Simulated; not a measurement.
Input file:

```yaml
crystal:
  periodic: [false, false, false]
  atoms:
    - {symbol: Si, position_ang: [0.000000, 0.000000, 0.000000]}
    - {symbol: B, position_ang: [0.000000, 0.000000, 1.919159]}
basis:
  gaussian: {orbitals: cc-pVDZ, point_charges: [{charge: 0.50, position_ang: [3.315, -0.961, 0.515]}]}
magnetization: {spin_polarized: true, initial_magnetization: 1}
correlation: {method: ccsdt, electrons: valence, diis_vectors: 4}
output: {forces: true}
```

```sh
$ dft run in.yaml --threads 1 --pin off --events-out ev --progress --plain --max-ram 2393MiB
```

Log:

```
576 factors; integrals over basis functions are off by at most 1.0e-7 eV
mean field evaluation 1: about -8527.2213 eV, gradient 4.9e0 eV
mean field evaluation 2: about -8527.3154 eV, gradient 5.0e0 eV
mean field evaluation 4: about -8527.6811 eV, gradient 1.3e0 eV
mean field evaluation 8: about -8527.7814 eV, gradient 4.5e-1 eV
mean field evaluation 16: about -8529.0419 eV, gradient 4.0e0 eV
mean field evaluation 32: about -8527.4274 eV, gradient 6.2e0 eV
mean field evaluation 64: about -8527.7541 eV, gradient 3.2e-1 eV
mean field evaluation 96: about -8527.6823 eV, gradient 2.7e-1 eV
mean field evaluation 128: about -8527.7071 eV, gradient 1.8e0 eV
mean field evaluation 160: about -8529.3852 eV, gradient 9.5e-2 eV
...
cycle  60  -4.27993857 eV  change    1.3e-7 eV  update   5.8e-7
cycle   1  -4.27993843 eV  update   4.8e-7
cycle   2  -4.27993864 eV  change   -2.1e-7 eV  update   4.1e-7
cycle   3  -4.27993899 eV  change   -3.5e-7 eV  update   3.7e-7
cycle   4  -4.27993947 eV  change   -4.8e-7 eV  update   3.1e-7
cycle   5  -4.27994013 eV  change   -6.5e-7 eV  update   2.8e-7
cycle   6  -4.27994090 eV  change   -7.7e-7 eV  update   2.2e-7
cycle   7  -4.27994134 eV  change   -4.4e-7 eV  update   1.6e-7
cycle   8  -4.27994155 eV  change   -2.1e-7 eV  update   1.1e-7
cycle   9  -4.27994159 eV  change   -4.3e-8 eV  update   7.6e-8
WARN: the results are in doubt because among natural orbitals full CI differs from the method by +0.703 eV
the calculation of the forces begins
Total energy: -8533.66551881 eV, -313.6064234902 hartree
Atom 0 at     0.000000     0.000000     0.000000 Å, force    -0.003676     0.001066    -0.569464 eV/Å
Atom 1 at     0.000000     0.000000     1.919159 Å, force     0.031101    -0.009016     0.555719 eV/Å
Dipole moment:    -0.151760     0.043994    -0.095665 e Å
In doubt: among natural orbitals full CI differs from the method by +0.703 eV
```

Forces (eV/Å):
```
Si  -0.004  0.001 -0.569
B    0.031 -0.009  0.556
```

Ran on 1 thread of Arm Neoverse V1, shared host: 36 s wall, 0.22 GiB peak host memory.
